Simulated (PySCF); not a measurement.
The dipole of methylisothiocyanate (`CN=C=S`) from its density and from atomic charges.

Coordinates (PBE0-D3(BJ)/def2-SVP, Å) and charges (e) from the PBE0/pcSseg-1 density (PySCF):

```json
{"atom": "C1", "x": "-0.995", "y": "-0.045", "z": "0.130", "Mulliken": "-0.0547", "IAO": "-0.2941", "Hirshfeld": "-0.0280", "ESP-fitted": "-0.4825"}
{"atom": "N2", "x": "0.402", "y": "0.027", "z": "0.128", "Mulliken": "-0.5275", "IAO": "-0.1699", "Hirshfeld": "-0.0731", "ESP-fitted": "+0.3173"}
{"atom": "C3", "x": "1.581", "y": "0.074", "z": "0.127", "Mulliken": "+0.2427", "IAO": "+0.0646", "Hirshfeld": "+0.0744", "ESP-fitted": "-0.2432"}
{"atom": "S4", "x": "3.167", "y": "0.139", "z": "0.124", "Mulliken": "-0.0887", "IAO": "-0.1096", "Hirshfeld": "-0.1687", "ESP-fitted": "-0.1142"}
{"atom": "H5", "x": "-1.361", "y": "-0.543", "z": "-0.783", "Mulliken": "+0.1427", "IAO": "+0.1697", "Hirshfeld": "+0.0651", "ESP-fitted": "+0.1752"}
{"atom": "H6", "x": "-1.439", "y": "0.963", "z": "0.173", "Mulliken": "+0.1428", "IAO": "+0.1698", "Hirshfeld": "+0.0652", "ESP-fitted": "+0.1727"}
{"atom": "H7", "x": "-1.356", "y": "-0.616", "z": "1.001", "Mulliken": "+0.1427", "IAO": "+0.1697", "Hirshfeld": "+0.0651", "ESP-fitted": "+0.1747"}
```

Question: Form Σ q r in debye for every column and set it beside the full dipole.

Answer: The full density gives (-4.11, -0.19, 0.00) D, 4.11 D in size; dipole vectors point from the negative to the positive end.

```json
{"scheme": "Mulliken", "μx": "-3.11", "μy": "-0.16", "μz": "0.00", "size (D)": "3.12", "share of the full size (%)": "76", "angle to the full dipole (°)": "0"}
{"scheme": "IAO", "μx": "-3.49", "μy": "-0.17", "μz": "0.00", "size (D)": "3.49", "share of the full size (%)": "85", "angle to the full dipole (°)": "0"}
{"scheme": "Hirshfeld", "μx": "-3.31", "μy": "-0.15", "μz": "0.00", "size (D)": "3.31", "share of the full size (%)": "81", "angle to the full dipole (°)": "0"}
{"scheme": "ESP-fitted", "μx": "-4.14", "μy": "-0.19", "μz": "0.00", "size (D)": "4.15", "share of the full size (%)": "101", "angle to the full dipole (°)": "0"}
```

Question: Which set comes closest?

Answer: Length of the difference vector: ESP-fitted 0.04 D, IAO 0.62 D, Hirshfeld 0.80 D, Mulliken 1.00 D. Closest: ESP-fitted. The schemes that divide the density aren't constrained to reproduce the dipole.

Question: What is left for the Hirshfeld atoms' own dipoles?

Answer: The Hirshfeld atoms' densities add up to the full density, so μ = Σ q r + Σ (atomic dipoles). The atomic dipoles sum to (-4.11, -0.19, 0.00) − (-3.31, -0.15, 0.00) = (-0.80, -0.04, 0.00) D, 0.80 D in size.

Question: With the origin at the mean of the coordinates, (0.000, 0.000, 0.129) Å, which are the largest single terms, by size, of the Hirshfeld dipole along the direction of the full one?

Answer: S4 +2.57, C3 -0.57, H6 +0.44, H5 +0.43, H7 +0.43 D; all 7 atoms together +3.31 D. The single terms depend on the origin, their sum doesn't.

Question: Give the size of the full dipole in other units.

Answer: 4.11 D = 1.618 au = 0.856 e·Å = 13.72 × 10⁻³⁰ C·m.

Isolated species at its PBE0-D3(BJ)/def2-SVP geometry, gas phase.

Time and hardware: the PBE0/pcSseg-1 NMR shielding run behind this (7 atoms in its input) took 5.5 s of wall time on one thread of Intel Xeon Platinum 8375C, with a peak memory of 0.41 GiB. The host was shared with other jobs, which can slow a run.
